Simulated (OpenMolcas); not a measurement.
# doublet HS: levels of theory compared

Aim: a comparison of 3 runs (U-r2SCAN/pcseg-0, UB3LYP/pcseg-0, ROCCSD(T)/pcseg-0) of doublet HS. 

The calculation is run with OpenMolcas 26.06.

1 further run of the same task is left out (set aside as unsound or not needed).

### 1 The system as given

HS: 2 atoms, total charge 0, spin state doublet. As SMILES of the parent species, `[SH-]`. The coordinates come from a PBE0-D4/def2-TZVPD relaxation. That shape belongs to the parent species and isn't relaxed for this state.

Bond lengths: S1–H2 1.346 Å.

### 2 The energy at U-r2SCAN/pcseg-0 (run 1)

calc.input reads:

```
&GATEWAY
  BasLib=$CurrDir
  BasisSet
  S.pcseg-0....
  S1 0.574700 -0.187900 0.295500 angstrom
  End of Basis
  BasisSet
  H.pcseg-0....
  H2 -0.574700 0.187900 -0.295500 angstrom
  End of Basis

&SEWARD
  GridInput
  Grid=UltraFine
  End of Grid

&SCF
  UHF
  Spin=2
  KSDFT=2
  1.0 MGGA_X_R2SCAN
  1.0 MGGA_C_R2SCAN
  Thresholds=1e-10 1e-07 1e-07 1e-05
  PrOrbitals=1 1
```

The basis set pcseg-0 is read from a file made from the Basis Set Exchange's data (not shown).

Command:

```bash
$ export MOLCAS_MEM=1860
$ pymolcas calc.input > calc.log
```

Log:

```text
--- Start Module: gateway ---
[...]
--- Stop Module: gateway /rc=_RC_ALL_IS_WELL_ ---
--- Start Module: seward ---
[...]
      Basis functions           15
--- Stop Module: seward /rc=_RC_ALL_IS_WELL_ ---
--- Start Module: scf ---
[...]
       Convergence after  30 Iterations
[...]
::    Total KS-DFT energy                            -398.2259901446
[...]
      Total spin, S                                     0.5005374661
[...]
      Total electronic charge=   17.000000
      Total            charge=   -0.000000
[...]
      Dipole Moment (debye):
      Origin of the operator (angstrom)=    0.5396   -0.1764    0.2774
                   X= -1.3491E+00               Y=  4.4111E-01               Z= -6.9370E-01           Total=  1.5799E+00
      Quadrupole Moment (debye*angstrom):
[...]
--- Stop Module: scf /rc=_RC_ALL_IS_WELL_ ---
[...]
```

Wall time 8.1 s (1 thread of Arm Neoverse V1, shared host); peak memory 0.37 GiB.

### 3 The energy at UB3LYP/pcseg-0 (run 2)

calc.input reads:

```
&GATEWAY
BasLib = $CurrDir
BasisSet
S.pcseg-0....
S1 0.574700 -0.187900 0.295500 angstrom
End of Basis
BasisSet
H.pcseg-0....
H2 -0.574700 0.187900 -0.295500 angstrom
End of Basis
&SEWARD
GridInput
Grid=UltraFine
End of Grid
&SCF
UHF
Spin = 2
KSDFT = B3LYP
Thresholds = 1e-10 1e-07 1e-07 1e-05
PrOrbitals = 1 1
```

The basis set pcseg-0 is read from a file made from the Basis Set Exchange's data (not shown).

Command:

```bash
$ export MOLCAS_MEM=1860
$ pymolcas calc.input > calc.log
```

Log:

```text
--- Start Module: gateway ---
[...]
--- Stop Module: gateway /rc=_RC_ALL_IS_WELL_ ---
--- Start Module: seward ---
[...]
      Basis functions           15
--- Stop Module: seward /rc=_RC_ALL_IS_WELL_ ---
--- Start Module: scf ---
[...]
       Convergence after  10 Iterations
[...]
::    Total KS-DFT energy                            -398.2812872430
[...]
      Total spin, S                                     0.5003437587
[...]
      Total electronic charge=   17.000000
      Total            charge=   -0.000000
[...]
      Dipole Moment (debye):
      Origin of the operator (angstrom)=    0.5396   -0.1764    0.2774
                   X= -1.2158E+00               Y=  3.9752E-01               Z= -6.2516E-01           Total=  1.4238E+00
      Quadrupole Moment (debye*angstrom):
[...]
--- Stop Module: scf /rc=_RC_ALL_IS_WELL_ ---
[...]
```

Run time: 3.3 s. Hardware: 1 thread of Arm Neoverse V1, shared host; peak memory 0.37 GiB.

### 4 A single-point energy at ROCCSD(T)/pcseg-0 (run 3)

calc.input reads:

```
* HS CCSD(T)
>>> EXPORT MOLCAS_PRINT=2
&GATEWAY
BASLIB=$CurrDir
BASISSET
S.pcseg-0....
S1 0.574700 -0.187900 0.295500 angstrom
End of Basis
BASISSET
H.pcseg-0....
H2 -0.574700 0.187900 -0.295500 angstrom
End of Basis
&SEWARD
&SCF
UHF
SPIN=2
THRESHOLDS=1e-10 1e-07 1e-07 1e-05
PRORBITALS=1 1
&RASSCF
FILEORB=$Project.UnaOrb
SPIN=2
NACTEL=1 0 0
INACTIVE=8
RAS2=1
OUTORBITALS=Canonical
ORBLISTING=Nothing
&MOTRA
JOBIPH
FROZEN=5
&CCSDT
CCT
TRIPLES=3
ITERATIONS=80
ACCURACY=1e-08
EXTRAPOLATION=5 4
```

The basis set pcseg-0 is read from a file made from the Basis Set Exchange's data (not shown).

Command:

```bash
$ export MOLCAS_MEM=1860
$ pymolcas calc.input > calc.log
```

Log:

```text
--- Start Module: gateway ---
[...]
--- Stop Module: gateway /rc=_RC_ALL_IS_WELL_ ---
[...]
      Basis functions           15
[...]
       Convergence after  11 Iterations
[...]
::    Total SCF energy                               -397.5728215130
[...]
      Total spin, S                                     0.5012818424
[...]
      Number of active orbitals                  1
[...]
      Spin quantum number                      0.5
[...]
      Active orbitals                            1
[...]
      Number of CSFs                             1
[...]
      Number of root(s) required                 1
[...]
      Convergence after  5 iterations
[...]
      printout of CI-coefficients larger than  0.05 for root  1
      energy=    -397.572164
      conf/sym  1     Coeff  Weight
             1  u   1.00000 1.00000
      Natural orbitals and occupation numbers for root  1
      sym 1:   1.000000
      ************************************************************************************************************************
      *                                                    Final results                                                     *
[...]
::    RASSCF root number  1 Total energy:   -397.57216361
[...]
      Total electronic charge=   17.000000
      Total            charge=   -0.000000
[...]
      Dipole Moment (debye):
      Origin of the operator (angstrom)=    0.5396   -0.1764    0.2774
                   X= -1.3236E+00               Y=  4.3274E-01               Z= -6.8055E-01           Total=  1.5499E+00
      Quadrupole Moment (debye*angstrom):
[...]
--- Start Module: motra ---
[...]
      *** WARNING: Default frozen orbitals is overwritten by user input.
      *** Default values:   5
[...]
--- Stop Module: motra /rc=_RC_ALL_IS_WELL_ ---
--- Start Module: ccsdt ---
[...]
      Convergence after                    14  Iterations
      Total energy (diff) :    -397.62439548       0.00000000
[...]
 METHOD                       : CCSD+T(CCSD)+<T3(1)WT1>+<T3(1)UT2> = CCSD(T)
[...]
       CCSD     =      -397.6243954771018
[...]
--- Stop Module: ccsdt /rc=_RC_ALL_IS_WELL_ ---
[...]
```

Wall time 2.4 s (1 thread of Arm Neoverse V1, shared host); peak memory 0.37 GiB.

### 5 Overview of the runs

```
run              level  integration grid  frozen core orbitals  energy (Eh)  dipole moment (D)  HOMO energy (eV)  LUMO energy (eV)  wall time
  1   U-r2SCAN/pcseg-0         UltraFine                     –  -398.225990               1.58             -6.24             -5.39      8.1 s
  2     UB3LYP/pcseg-0         UltraFine                     –  -398.281287               1.42             -6.94             -4.80      3.3 s
  3  ROCCSD(T)/pcseg-0                 –                     5  -397.624694                  –                 –                 –      2.4 s
```

### 6 What came out

| quantity | value |
| --- | --- |
| run 3: total energy | -397.62469 Eh |
| run 3: (T) correction | -0.30 mEh |

Totals of different functionals can't be ranked against each other. All runs together took 14 s, the longest 8.1 s.
